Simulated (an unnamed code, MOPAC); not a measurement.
Process, species as SMILES: [C]1CCC=1 -> [CH2]C#CC

Wanted: isomerisation energy (enthalpy at 298 K), in kcal/mol. Terms: dispersion terms only where a functional's name holds one; UHF or UKS for open shells; spin-orbit terms left out; non-relativistic; 6-31G* and kin with 6d, 5d where marked. First-principles rows: single points at B3LYP-D3(BJ) geometries (unnamed code), with unscaled harmonic terms from B3LYP/6-31G* at its own minima. Semi-empirical rows: MOPAC heats of formation at their own minima for 298 K.

```json
[
 {"species": "[C]1=CCC1", "coefficient": "-1", "E at B3LYP/6-31G* (unnamed code), Eh": "-155.28705", "E at wB97M-V/def2-TZVPD (unnamed code), Eh": "-155.26431", "H(298 K) - E, kcal/mol": "49.60", "heat of formation at AM1 (MOPAC), kcal/mol": "107.34"},
 {"species": "[CH2]C#CC", "coefficient": "+1", "E at B3LYP/6-31G* (unnamed code), Eh": "-155.32811", "E at wB97M-V/def2-TZVPD (unnamed code), Eh": "-155.30087", "H(298 K) - E, kcal/mol": "48.27", "heat of formation at AM1 (MOPAC), kcal/mol": "59.61"}
]
```

 1 Eh = 627.5095 kcal/mol.

Problem. Compute it at each level from the table.

Solution. 
- B3LYP/6-31G*: the sum of coefficient times E is -0.04106 Eh, or -25.77 kcal/mol; the thermal terms add -1.33. Result: -27.1 kcal/mol.
- wB97M-V/def2-TZVPD: the sum of coefficient times E is -0.03656 Eh, or -22.94 kcal/mol; the thermal terms add -1.33. Result: -24.3 kcal/mol.
- AM1: the sum of coefficient times heat of formation is -47.73 kcal/mol; it needs no thermal term.
